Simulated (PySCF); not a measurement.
## beta-butyrolactone: 4 charge schemes on one density

beta-butyrolactone, C4H6O2.
Numbering: `[CH3:1][C@H:2]1[CH2:3][C:4](=[O:5])[O:6]1` (hydrogens: H7, H8, H9 on C1; H10 on C2; H11, H12 on C3)

Structure used (GFN2-xTB), in Å, numbered top down from 1:
```xyz
12
C4H6O2 angstrom
C      1.431    0.362   -0.500
C      0.381   -0.352    0.324
C     -0.928    0.409    0.592
C     -1.533   -0.704   -0.244
O     -2.619   -0.996   -0.626
O     -0.354   -1.339   -0.443
H      1.883    1.153    0.093
H      2.203   -0.339   -0.806
H      0.980    0.793   -1.390
H      0.823   -0.829    1.204
H     -0.996    1.399    0.147
H     -1.269    0.442    1.623
```

Density: PBE0/pcSseg-1 (PySCF); schemes: Mulliken, IAO, Hirshfeld and ESP-fitted. Geometry: GFN2-xTB; no solvent, vibrations or thermal averaging.

Question: Give the atomic charges in each scheme.

Answer: In e:

| atom | environment | Mulliken | IAO | Hirshfeld | ESP-fitted |
| --- | --- | --- | --- | --- | --- |
| C1 | methyl carbon | -0.202 | -0.434 | -0.119 | -0.580 |
| C2 | sp3 carbon bound to oxygen | -0.031 | +0.097 | +0.056 | +0.630 |
| C3 | sp3 carbon next to a carbonyl | -0.292 | -0.365 | -0.082 | -0.707 |
| C4 | ester carbonyl carbon | +0.467 | +0.539 | +0.204 | +0.798 |
| O5 | ester carbonyl oxygen | -0.359 | -0.417 | -0.260 | -0.510 |
| O6 | ester single-bonded oxygen | -0.407 | -0.364 | -0.122 | -0.495 |
| H7 | methyl hydrogen | +0.124 | +0.153 | +0.052 | +0.141 |
| H8 | methyl hydrogen | +0.136 | +0.158 | +0.051 | +0.159 |
| H9 | methyl hydrogen | +0.116 | +0.149 | +0.047 | +0.166 |
| H10 | methine hydrogen | +0.131 | +0.145 | +0.049 | -0.015 |
| H11 | methylene hydrogen | +0.154 | +0.167 | +0.061 | +0.213 |
| H12 | methylene hydrogen | +0.163 | +0.172 | +0.062 | +0.199 |

Mean size of the charges over all atoms: ESP-fitted 0.385 e, IAO 0.263 e, Mulliken 0.215 e, Hirshfeld 0.097 e. Each set sums to the total charge, 0, to within 0.001 e. The ESP scheme fits charges at the nuclei, held to the total charge, to the electrostatic potential on points at 1.4 to 2.0 times the van der Waals radii. The Mulliken scheme gives each basis function's population to the atom it is centred on and halves the overlap population of two atoms between them.

Lowest charge. The schemes don't all agree: Mulliken O6 (-0.407); IAO C1 (-0.434); Hirshfeld O5 (-0.260); ESP-fitted C3 (-0.707).

Highest charge. All schemes agree: Mulliken C4 (+0.467); IAO C4 (+0.539); Hirshfeld C4 (+0.204); ESP-fitted C4 (+0.798).

Question: How many electrons does the ESP-fitted scheme count on C1?

Answer: Z − q = 6 − (-0.580) = 6.580.

Question: How closely do the schemes follow one another over all atoms?

Answer: Correlation coefficient and root-mean-square difference: Mulliken with IAO 0.97, 0.086 e; IAO with Hirshfeld 0.95, 0.192 e; Mulliken with Hirshfeld 0.93, 0.148 e; IAO with ESP-fitted 0.93, 0.213 e; Hirshfeld with ESP-fitted 0.87, 0.361 e; Mulliken with ESP-fitted 0.86, 0.277 e.

Run time: the PBE0/pcSseg-1 NMR shielding run behind this (12 atoms in its input) took 16 s (wall time) on one thread (processor not recorded).
